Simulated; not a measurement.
## Redistribution: C3H7F + C2H4S → C3H8S + C2H3F

Species: C3H7F (2-fluoropropane) `CC(C)F`, singlet; C2H4S `C=CS`, singlet; C3H8S (2-propanethiol) `CC(C)S`, singlet; C2H3F `C=CF`, singlet. The partners trade F for SH; both sit on C, so the bond types are kept.

Shapes, held fixed at every level: PBE0-D4/def2-TZVP. Flexible molecules stand in one conformer, not always the lowest. Programs: an electronic-structure code. Electronic energies: no zero-point or thermal term.

(1) Estimate ΔE of this reaction.

## Answers

(1) The highest level, CCSD(T)/CBS estimate, gives ΔE = +14.0 kJ/mol; the levels span +13.1 to +17.7. The column of differences is taken from that level and isn't an error. No measured value is set beside it here. The CBS estimate extrapolates MP2 from def2-TZVPP and def2-QZVPP and adds CCSD(T) − MP2 in the triple-zeta set, cores frozen.

```csv
level,kind,ΔE (kJ/mol),less CCSD(T)/CBS estimate
PBE-D4/def2-TZVPP,GGA,+14.9,+0.9
B3LYP-D4/def2-TZVPP,global hybrid,+16.7,+2.7
wB97M-V/def2-TZVPP,range-separated hybrid,+13.4,-0.6
B2PLYP/def2-TZVPP,double hybrid,+17.7,+3.7
CCSD(T)/def2-TZVPP,coupled cluster or CI,+13.1,-0.9
CCSD/def2-TZVPP,coupled cluster or CI,+14.1,+0.1
CCSD(T)/CBS estimate,coupled cluster or CI,+14.0,0.0
```

Run times: 23 of the runs behind this (inputs of 6 to 12 atoms) took 1.1 s to 2 min of wall time each (median 4.1 s), on 2 to 4 threads of AMD EPYC 7R13 (where recorded). Some hosts were shared, so the times are rough. The program was a development build.
